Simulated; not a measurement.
OS, SMILES `O=S` (charge 0, multiplicity 1).

Cartesian coordinates (Å):
```xyz
2

O      0.7454     0.0000     0.0000
S     -0.7454     0.0000     0.0000
```
Charge 0, multiplicity 1. This singlet is an excited state; the ground state of SO is the triplet (³Σ⁻). The active space is one occupied orbital and its correlating partner, not the two degenerate π* orbitals.

Question: Give the natural occupations of the active orbitals, the CASSCF energy and the corrected energy for frozen-core SC-NEVPT2@CASSCF(2e,2o)/cc-pVTZ // B3LYP-D3(BJ)/def2-TZVP.

Answer: 
The natural occupations is 1.85, 0.15 and the CASSCF energy comes out as -472.3807 Ha. The corrected energy comes out as -472.7344 Ha. These values belong to a closed-shell-like solution that breaks the molecule's cylindrical symmetry; in the true lowest singlet, a¹Δ, the two π* orbitals are equally occupied.
